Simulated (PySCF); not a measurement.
# What builds the first ionisation energy along the noble gases

Calculated with PySCF 2.14 from differences of total energies of unrestricted determinants, without spin-orbit coupling. Each column adds one step, in eV (sums use unrounded values): valence MP2, valence CCSD, valence triples, then the next inner shell at CCSD(T) (Ne 1s, Ar 2s 2p, Kr 3s 3p 3d, Xe 4s 4p 4d, Rn 5s 5p 5d). References (NIST) marked * lie between the lowest fine-structure levels; the others compare directly ((s) semi-empirical, (t) theoretical).

```csv
element,UHF,+ MP2,+ CCSD,+ (T),+ inner shell,sum,reference
"Ne [Ne] → [He] 2s2 2p5 (x2c-TZVPPall with one added diffuse shell each of s, p, d type, spin-free X2C)",19.654,1.916,-0.267,0.059,0.007,21.371,21.597
"Ar [Ar] → [Ne] 3s2 3p5 (x2c-TZVPPall with one added diffuse shell each of s, p, d type, spin-free X2C)",14.553,1.144,-0.185,0.049,0.006,15.567,15.819
"Kr [Kr] → [Ar] 3d10 4s2 4p5 (x2c-TZVPPall with one added diffuse shell each of s, p, d type, spin-free X2C)",13.055,0.947,-0.120,0.042,0.018,13.943,14.222
"Xe [Xe] → [Kr] 4d10 5s2 5p5 (x2c-TZVPPall with one added diffuse shell each of s, p, d, f type, spin-free X2C)",11.509,0.782,-0.082,0.040,0.053,12.301,12.565
"Rn [Rn] → [Xe] 4f14 5d10 6s2 6p5 (x2c-TZVPPall with one added diffuse shell each of s, p, d, f type, spin-free X2C)",10.771,0.751,-0.068,0.041,0.064,11.560,10.748 *
```

What remains against the references is mostly basis incompleteness and, for starred values, spin-orbit coupling.

These are valence bases, so the inner-shell step is incomplete.
